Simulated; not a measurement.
# Volume per atom (Å³)

A. Zr (hcp, P6₃/mmc)
B. Zr (bcc, Im-3m; the high-temperature phase, here a static cell held bcc by symmetry)

Plane-wave PAW calculations with the program, its PAW set soft_1. Each column's cells are at rest at that level. No structure search was made; lower ones may exist.

```csv
system,PBE,r2SCAN (own geometry)
A,23.41,…
B,22.91,23.02
```

Problem. Some entries are withheld; supply them.

Solution. 
- A, r2SCAN (own geometry): 23.51
